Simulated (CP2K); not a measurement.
# C3H6ClF (SMILES CC(F)CCl): GFN2-xTB

Aim: the energy difference between two shapes of C3H6ClF at GFN2-xTB, from 2 runs. 

Program for the calculation: CP2K 2026.2.

4 further runs of the same task are left out: 1 that didn't finish, 3 set aside as unsound or not needed.

### Step 1. Starting point

C3H6ClF: 11 atoms, total charge 0, spin state singlet. SMILES: `CC(F)CCl`. The shape is that of a GFN2-xTB optimisation. This is one conformer, not always the lowest.

Bond lengths: C1–C2 1.518 Å, C2–F3 1.385 Å, C2–C4 1.526 Å, C4–Cl5 1.775 Å, C1–H6 1.087 Å, C1–H7 1.087 Å, C1–H8 1.086 Å, C2–H9 1.098 Å, C4–H10 1.090 Å, C4–H11 1.091 Å. Some angles: C1–C2–F3 109.1°, C1–C2–C4 113.2°, F3–C2–C4 106.8°, C2–C4–Cl5 110.1°, C1–C2–H9 111.2°, F3–C2–H9 105.8°, C4–C2–H9 110.3°, C2–C1–H6 109.8°, C2–C1–H7 110.0°, C2–C1–H8 109.6°.

### Step 2. A single-point energy at GFN2-xTB

Contents of qs.inp:

```
&force_eval
  method Quickstep
  &dft
    &qs
      method XTB
      eps_default 1.0E-10
      &xtb
        gfn_type TBLITE
        &tblite
          method GFN2
        &end tblite
        check_atomic_charges F
      &end xtb
    &end qs
    &poisson
      periodic NONE
      poisson_solver ANALYTIC
    &end poisson
    &scf
      scf_guess ATOMIC
      eps_scf 1.0E-07
      max_scf 150
      added_mos 4
      &diagonalization
        algorithm STANDARD
      &end diagonalization
      &mixing
        method DIRECT_P_MIXING
        alpha 0.4
      &end mixing
    &end scf
    &print
      &moments
        periodic F
        reference COM
        max_moment 1
      &end moments
      &mo ON
        energies T
        occupation_numbers T
        ndigits 6
        &each
          qs_scf 0
        &end each
        add_last NUMERIC
      &end mo
      &hirshfeld OFF
      &end hirshfeld
    &end print
  &end dft
  &subsys
    &cell
      abc 11.6 11 11.4
      periodic NONE
    &end cell
    &coord
      C      4.724175     4.963040     6.358190
      C      6.080765     5.640740     6.293150
      F      7.012005     4.857600     6.955790
      C      6.594375     5.824070     4.867850
      Cl     5.589575     7.005310     4.004630
      H      4.435045     4.815950     7.395370
      H      4.767475     3.994690     5.865230
      H      3.982515     5.584210     5.865010
      H      6.069315     6.602920     6.821270
      H      7.617485     6.200940     4.879210
      H      6.552785     4.882160     4.319390
    &end coord
  &end subsys
&end force_eval
&global
  project qs
  run_type ENERGY
  print_level MEDIUM
&end global
```

Run with:

```sh
OMP_NUM_THREADS=1 cp2k.psmp -i qs.inp -o qs.out
```

Log:

```text
CP2K| version string:                                       CP2K version 2026.2
[...]
 GLOBAL| Method name                                                        CP2K
[...]
 GLOBAL| Run type                                                         ENERGY
[...]
                             - Atoms:                                         11
[...]
                             - Spherical basis functions:                     31
[...]
 Number of electrons:                                                         32
[...]
  *** SCF run converged in    15 steps ***
[...]
  Fermi energy:                                                -0.20550014937641
[...]
 TB_DIPOLE| Moment [Debye]         -0.65681615      -0.43844443       0.07370871
 TB_DIPOLE| Derivative [a.u.]       0.00000000       0.00000000       0.00000000
[...]
 ENERGY| Total FORCE_EVAL ( QS ) energy [hartree]            -18.767107297586691
[...]
```

It took 0.86 s on 1 thread of AMD EPYC 9R45 (Zen 5), shared host; peak memory 0.19 GiB.

### Step 3. The distorted shape at the same level

Contents of qs.inp:

```
&GLOBAL
 PROJECT_NAME qs
 RUN_TYPE ENERGY
 PRINT_LEVEL MEDIUM
&END GLOBAL
&FORCE_EVAL
 METHOD QS
 &DFT
  CHARGE 0
  MULTIPLICITY 1
  &QS
   METHOD XTB
   EPS_DEFAULT 1.0E-10
   &XTB
    GFN_TYPE TBLITE
    &TBLITE
     METHOD GFN2
    &END TBLITE
    CHECK_ATOMIC_CHARGES F
   &END XTB
  &END QS
  &POISSON
   PERIODIC NONE
   POISSON_SOLVER ANALYTIC
  &END POISSON
  &SCF
   SCF_GUESS ATOMIC
   EPS_SCF 1.0E-07
   MAX_SCF 150
   ADDED_MOS 4
   &DIAGONALIZATION
    ALGORITHM STANDARD
   &END DIAGONALIZATION
   &MIXING
    METHOD DIRECT_P_MIXING
    ALPHA 0.4
   &END MIXING
  &END SCF
  &PRINT
   &MOMENTS
    PERIODIC F
    REFERENCE COM
    MAX_MOMENT 1
   &END MOMENTS
   &MO ON
    ENERGIES T
    OCCUPATION_NUMBERS T
    NDIGITS 6
    &EACH
     QS_SCF 0
    &END EACH
    ADD_LAST NUMERIC
   &END MO
   &HIRSHFELD OFF
   &END HIRSHFELD
  &END PRINT
 &END DFT
 &SUBSYS
  &CELL
   ABC [angstrom] 11.6 11.1 11.6
   PERIODIC NONE
  &END CELL
  &COORD
   C      4.629452     5.134939     6.359308
   C      5.996714     5.820366     6.386018
   F      6.961009     5.041866     7.096243
   C      6.535502     5.951341     4.969785
   Cl     5.599540     7.103285     4.017662
   H      4.398332     4.982882     7.582338
   H      4.904046     3.996715     5.893123
   H      4.010266     5.773245     5.970983
   H      6.000754     6.668517     6.882704
   H      7.589734     6.312657     5.020029
   H      6.644683     5.014275     4.500840
  &END COORD
 &END SUBSYS
&END FORCE_EVAL
```

Run with:

```sh
OMP_NUM_THREADS=1 cp2k.psmp qs.inp > qs.out
```

Log:

```text
CP2K| version string:                                       CP2K version 2026.2
[...]
 GLOBAL| Method name                                                        CP2K
[...]
 GLOBAL| Run type                                                         ENERGY
[...]
                             - Atoms:                                         11
[...]
                             - Spherical basis functions:                     31
[...]
 Number of electrons:                                                         32
[...]
  *** SCF run converged in    16 steps ***
[...]
  Fermi energy:                                                -0.20496184628054
[...]
 TB_DIPOLE| Moment [Debye]         -0.89104525      -0.24062451      -0.05199980
 TB_DIPOLE| Derivative [a.u.]       0.00000000       0.00000000       0.00000000
[...]
 ENERGY| Total FORCE_EVAL ( QS ) energy [hartree]            -18.712444288901541
[...]
```

Run time: 0.88 s. Hardware: 1 thread of AMD EPYC 9R45 (Zen 5), shared host; peak memory 0.19 GiB.

### Step 4. Summary of results

At GFN2-xTB:

| quantity | value |
| --- | --- |
| first shape: total energy | -18.76711 Eh |
| first shape: dipole moment (from atomic charges alone) | 0.79 D |
| first shape: HOMO energy | -11.59 eV |
| first shape: LUMO energy | -4.71 eV |
| first shape: HOMO–LUMO gap | 6.88 eV |
| distorted shape: total energy | -18.71244 Eh |
| distorted shape: dipole moment (from atomic charges alone) | 0.92 D |
| distorted shape: HOMO energy | -11.59 eV |
| distorted shape: LUMO energy | -4.70 eV |
| distorted shape: HOMO–LUMO gap | 6.89 eV |
| energy change with the atoms displaced | 1.487 eV |

In words: With the atoms displaced the energy rises by 1.49 eV (34 kcal/mol). The dipole (first shape) comes from point charges on the atoms alone, without atomic dipoles, so it is partial. The dipole (distorted shape) comes from point charges on the atoms alone, without atomic dipoles, so it is partial.
